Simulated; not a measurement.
Ag2, closed-shell singlet (the spin of the measured ground state), most abundant isotopes (106.9051 and 106.9051 u). Constants from fifth-degree fits in 1/R to seven points on the lowest solution found; no spin–orbit coupling, no relativity up to Kr; ω_e x_e and α_e move by some per cent with the fit.

Correlated levels freeze the inner cores; with def2 sets outer-core shells near the valence are correlated too. CBS: X⁻³ extrapolation of the correlation energy, Hartree–Fock from the larger set.

The values were computed with Gaussian orbitals. Each number belongs to the level named beside it. In def2 rows elements past Kr take small-core potentials, without spin–orbit coupling.

| level | r_e (Å) | ω_e (cm⁻¹) | ω_e x_e (cm⁻¹) | α_e (cm⁻¹) |
|---|---|---|---|---|
| PBE/def2-TZVPP | 2.5674 | 181.6 | 0.604 | 0.000210 |
| CCSD(T)/CBS(def2-TZVPP, def2-QZVPP) | 2.5270 | 200.4 | 0.664 | 0.000202 |

D_e from total energies of the atoms and the molecule: 1.79 eV at PBE/def2-TZVPP; 1.71 eV at CCSD(T)/CBS(def2-TZVPP, def2-QZVPP).

Q: Derive the rotational constants, the centrifugal constant, the fundamental, the zero-point energy and the force constant, and test the Morse rule for the well depth.

A: 
μ = 53.45255 u.
- PBE/def2-TZVPP: B_e = 16.8576/(μ r_e²) = 0.047846 cm⁻¹; B₀ = B_e − α_e/2 = 0.047741 cm⁻¹; D = 4B_e³/ω_e² = 1.33e-08 cm⁻¹; fundamental ω_e − 2ω_e x_e = 180 cm⁻¹; zero-point energy ω_e/2 − ω_e x_e/4 = 91 cm⁻¹; k = μ(2πcω_e)² = 104 N/m; a Morse well would hold ω_e²/(4ω_e x_e) = 1.69 eV against the computed D_e of 1.79 eV
- CCSD(T)/CBS(def2-TZVPP, def2-QZVPP): B_e = 16.8576/(μ r_e²) = 0.049387 cm⁻¹; B₀ = B_e − α_e/2 = 0.049286 cm⁻¹; D = 4B_e³/ω_e² = 1.20e-08 cm⁻¹; fundamental ω_e − 2ω_e x_e = 199 cm⁻¹; zero-point energy ω_e/2 − ω_e x_e/4 = 100 cm⁻¹; k = μ(2πcω_e)² = 126 N/m; a Morse well would hold ω_e²/(4ω_e x_e) = 1.87 eV against the computed D_e of 1.71 eV

Measured for the ground state: r_e 2.53 Å [compilation of Schultz, Zhao and Truhlar]; ω_e 192.4 cm⁻¹ [Huber and Herzberg (1979), NIST Chemistry WebBook].
